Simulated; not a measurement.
**A relaxation, step by step**

C2H4ClO (SMILES [Cl-].CC=O) (charge -1), closed shell, PBE0-D4/def2-TZVPD. Settings:

```yaml
hamiltonian: {xc: pbe0, dispersion: d4}
relax: {f_tol: 0.005, max_steps: 200}
```

Start (the SMILES describes the start alone):

| atom | x (Å) | y (Å) | z (Å) |
| --- | --- | --- | --- |
| Cl1 | -0.2106 | -0.0720 | -3.1287 |
| C2 | -0.4464 | 0.3170 | 0.1572 |
| C3 | 0.6539 | -0.3457 | 0.8883 |
| O4 | 1.4946 | 0.1985 | 1.6014 |
| H5 | -0.2596 | 0.2224 | -0.9705 |
| H6 | -0.5518 | 1.3812 | 0.4362 |
| H7 | -1.3966 | -0.2385 | 0.2976 |
| H8 | 0.7165 | -1.4628 | 0.7185 |

| step | energy less the last (meV) | largest force component (eV/Å) |
| --- | --- | --- |
| 1 | 57.2 | 1.054 |
| 2 | 23.2 | 0.322 |
| 3 (rejected trial) | 27.8 | 0.665 |
| 4 | 15.3 | 0.134 |
| 5 | 13.6 | 0.090 |
| 6 | 10.2 | 0.087 |
| 7 | 9.0 | 0.192 |
| 8 | 8.4 | 0.239 |
| 9 | 8.1 | 0.113 |
| 10 | 7.0 | 0.138 |
| 11 | 6.9 | 0.137 |
| 12 (rejected trial) | 8.3 | 0.369 |
| 13 | 6.0 | 0.020 |
| 14 | 5.6 | 0.095 |
| 15 | 5.0 | 0.107 |
| 16 | 4.1 | 0.219 |
| 17 | 3.0 | 0.346 |
| 18 | 1.3 | 0.186 |
| 19 | 0.5 | 0.097 |
| 20 | 0.2 | 0.055 |
| 21 | 0.1 | 0.026 |
| 22 | 0.0 | 0.008 |
| 23 | 0.0 | 0.007 |
| 24 | 0.0 | 0.013 |
| 25 (rejected trial) | 0.0 | 0.012 |
| 26 | 0.0 | 0.002 |

Step 2, positions (Å) and forces (eV/Å):

```csv
atom,x,y,z,Fx,Fy,Fz
Cl1,-0.210,-0.095,-3.132,0.004,-0.020,-0.066
C2,-0.444,0.322,0.157,-0.034,0.049,-0.276
C3,0.656,-0.343,0.873,0.103,-0.025,0.305
O4,1.469,0.187,1.605,-0.198,-0.133,-0.229
H5,-0.258,0.240,-0.958,-0.057,0.030,0.322
H6,-0.550,1.371,0.449,0.024,-0.137,-0.022
H7,-1.381,-0.233,0.303,0.125,0.071,0.012
H8,0.719,-1.447,0.703,0.031,0.165,-0.046
```

Step 11, positions (Å) and forces (eV/Å):

| atom | x | y | z | Fx | Fy | Fz |
| --- | --- | --- | --- | --- | --- | --- |
| Cl1 | -0.138 | -0.343 | -3.123 | 0.002 | -0.003 | -0.001 |
| C2 | -0.461 | 0.385 | 0.184 | -0.014 | 0.010 | 0.037 |
| C3 | 0.654 | -0.343 | 0.826 | 0.017 | -0.026 | -0.137 |
| O4 | 1.387 | 0.087 | 1.686 | 0.021 | 0.023 | 0.073 |
| H5 | -0.313 | 0.362 | -0.918 | 0.006 | -0.010 | 0.010 |
| H6 | -0.555 | 1.399 | 0.574 | -0.003 | -0.014 | -0.001 |
| H7 | -1.389 | -0.178 | 0.340 | -0.004 | 0.007 | -0.006 |
| H8 | 0.814 | -1.370 | 0.430 | -0.025 | 0.013 | 0.024 |

Step 23, positions (Å) and forces (eV/Å):

```tsv
atom	x	y	z	Fx	Fy	Fz
Cl1	0.119	-0.904	-2.807	0.000	0.000	0.001
C2	-0.515	0.508	0.243	0.000	-0.002	0.004
C3	0.650	-0.328	0.641	-0.007	0.004	0.000
O4	1.324	-0.145	1.631	0.003	0.000	0.000
H5	-0.422	0.728	-0.828	0.000	-0.001	-0.004
H6	-0.605	1.396	0.871	0.001	0.002	0.003
H7	-1.420	-0.106	0.318	0.003	0.000	-0.004
H8	0.869	-1.148	-0.068	0.001	-0.001	0.000
```

Last step (26):

Cl1  (0.112, -0.910, -2.804)
C2  (-0.514, 0.509, 0.243)
C3  (0.651, -0.327, 0.641)
O4  (1.322, -0.146, 1.634)
H5  (-0.417, 0.734, -0.827)
H6  (-0.609, 1.393, 0.875)
H7  (-1.417, -0.108, 0.308)
H8  (0.873, -1.145, -0.070)
(Å)

Hardware: 4 CPU threads of an Arm Neoverse V1, shared host. Wall time about 58 s.
